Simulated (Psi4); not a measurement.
# BHF2 (SMILES FBF): M06-L/def2-TZVPD (sweep point 5)

What is the vertical singlet–triplet gap of BHF2 at M06-L/def2-TZVPD (sweep point 5)? 

Program for the calculation: Psi4 1.11.

7 further runs of the same task are left out: 4 that didn't finish, 3 set aside as unsound or not needed.

## (1) The system as given

The species is BHF2 (4 atoms), meant as a singlet with charge 0. SMILES: `FBF`. The coordinates come from a PBE0-D4/def2-TZVP relaxation.

Bond lengths: F1–B2 1.313 Å, B2–F3 1.313 Å, B2–H4 1.191 Å. Angles: F1–B2–F3 118.1°, F1–B2–H4 121.0°, F3–B2–H4 121.0°.

## (2) A single-point energy at M06-L/def2-TZVPD (sweep point 5)

calc.in

```
memory 1.6 GB

molecule molecule1 {
  0 1
  F      2.18131087     0.86341587    -0.68389188
  B     -0.00359048    -0.05858151     0.04762110
  F     -2.07000600     0.99909820    -0.82940080
  H     -0.10771439    -1.80393256     1.46567158
  units au
  symmetry c1
}

set {
  basis def2-TZVPD
  puream true
  scf_type pk
  dft_radial_points 75
  dft_spherical_points 302
}

energy('m06-l')
print_variables()
```

Command:

```console
$ psi4 calc.in calc.out -n 1
```

calc.out:

```text
[...]
  Running in c1 symmetry.
[...]
  Nuclear repulsion =   61.888554693034997
[...]
  Multiplicity = 1
[...]
  Nalpha       = 12
  Nbeta        = 12
[...]
    Number of basis functions: 126
[...]
   @RKS iter   1:  -225.22870421842271   -4.73073e-01   4.20669e-03 ADIIS/DIIS
[...]
   @RKS iter   7:  -225.31160531718803   -2.25454e-07   8.61542e-07 DIIS
[...]
    Orbital Energies [Eh]
    ---------------------
    Doubly Occupied:
       1A    -24.523803     2A    -24.523724     3A     -6.751827
       4A     -1.228592     5A     -1.202564     6A     -0.549551
       7A     -0.501187     8A     -0.473205     9A     -0.454869
      10A     -0.404813    11A     -0.385646    12A     -0.345567
[...]
  @RKS Final Energy:  -225.31160531718803
   => Energetics <=
    Nuclear Repulsion Energy =             61.8885546930349975
    One-Electron Energy =                -435.3275871323731963
    Two-Electron Energy =                 173.5547715478842292
    DFT Exchange-Correlation Energy =     -25.4273444257340699
    Empirical Dispersion Energy =           0.0000000000000000
    VV10 Nonlocal Energy =                  0.0000000000000000
    Total Energy =                       -225.3116053171880253
[...]
 Multipole Moments:
 ------------------------------------------------------------------------------------
     Multipole            Electronic (a.u.)      Nuclear  (a.u.)        Total (a.u.)
 ------------------------------------------------------------------------------------
 L = 1.  Multiply by 2.5417464519 to convert [e a0] to [Debye]
 Dipole X            :          0.0550116           -0.0675938           -0.0125821
 Dipole Y            :          0.9244022           -1.1322755           -0.2078733
 Dipole Z            :         -0.7510387            0.9199550            0.1689162
 Magnitude           :                                                    0.2681460
[...]
```

Wall time 11 s (1 thread of AMD EPYC 9R14 (Zen 4), shared host); peak memory 0.79 GiB.

## (3) The triplet at the same level

job.inp

```
memory 1600 mb

molecule mol {
  0 3
  F      2.18131087     0.86341587    -0.68389188
  B     -0.00359048    -0.05858151     0.04762110
  F     -2.07000600     0.99909820    -0.82940080
  H     -0.10771439    -1.80393256     1.46567158
  units au
  symmetry c1
}

set basis def2-TZVPD
set reference uks
set puream true
set scf_type pk
set dft_radial_points 75
set dft_spherical_points 302
set maxiter 150

e_tot, wfn = energy('m06-l', return_wfn=True)
```

Command:

```console
$ psi4 -i job.inp -o job.out -n 1
```

job.out:

```text
[...]
  Running in c1 symmetry.
[...]
  Nuclear repulsion =   61.888554693034997
[...]
  Multiplicity = 3
[...]
  Nalpha       = 13
  Nbeta        = 11
[...]
    Number of basis functions: 126
[...]
   @UKS iter   1:  -224.95405015104859   -1.98419e-01   3.53390e-03 ADIIS/DIIS
[...]
   @UKS iter  10:  -225.02920682406130   -6.37823e-08   6.45324e-07 DIIS
[...]
   @S^2 Observed:                2.005425924E+00
[...]
    Orbital Energies [Eh]
    ---------------------
    Alpha Occupied:
       1A    -24.549698     2A    -24.549690     3A     -6.719644
       4A     -1.249958     5A     -1.225634     6A     -0.586101
       7A     -0.526429     8A     -0.523998     9A     -0.472112
      10A     -0.423099    11A     -0.421616    12A     -0.416204
      13A     -0.085001
    Alpha Virtual:
      14A     -0.003532    15A      0.027269    16A      0.041497
      17A      0.075931    18A      0.084607    19A      0.096027
      20A      0.098069    21A      0.122976    22A      0.126232
      23A      0.133707    24A      0.156572    25A      0.167841
[...]
  @UKS Final Energy:  -225.02920682406130
   => Energetics <=
    Nuclear Repulsion Energy =             61.8885546930349975
    One-Electron Energy =                -434.7958793998636793
    Two-Electron Energy =                 173.2301656691108462
    DFT Exchange-Correlation Energy =     -25.3520477863435012
    Empirical Dispersion Energy =           0.0000000000000000
    VV10 Nonlocal Energy =                  0.0000000000000000
    Total Energy =                       -225.0292068240613048
[...]
 Multipole Moments:
 ------------------------------------------------------------------------------------
     Multipole            Electronic (a.u.)      Nuclear  (a.u.)        Total (a.u.)
 ------------------------------------------------------------------------------------
 L = 1.  Multiply by 2.5417464519 to convert [e a0] to [Debye]
 Dipole X            :          0.0499031           -0.0675938           -0.0176907
 Dipole Y            :          0.8366427           -1.1322755           -0.2956328
 Dipole Z            :         -0.6798140            0.9199550            0.2401410
 Magnitude           :                                                    0.3812865
[...]
```

It took 21 s on 1 thread of AMD EPYC 9R14 (Zen 4), shared host; peak memory 0.79 GiB.

## (4) Outcome

At M06-L/def2-TZVPD (sweep point 5):

| quantity | value |
| --- | --- |
| singlet: total energy | -225.31161 Eh |
| singlet: dipole moment | 0.68 D |
| singlet: HOMO energy | -9.40 eV |
| singlet: LUMO energy | -0.90 eV |
| singlet: HOMO–LUMO gap | 8.50 eV |
| triplet: total energy | -225.02921 Eh |
| triplet: dipole moment | 0.97 D |
| triplet: HOMO energy (highest over α and β) | -2.31 eV |
| triplet: ⟨S²⟩ | 2.005 |
| vertical energy of the triplet above the singlet | 7.684 eV |

**Reading.** At this shape the triplet lies 7.68 eV (177 kcal/mol) above the singlet.
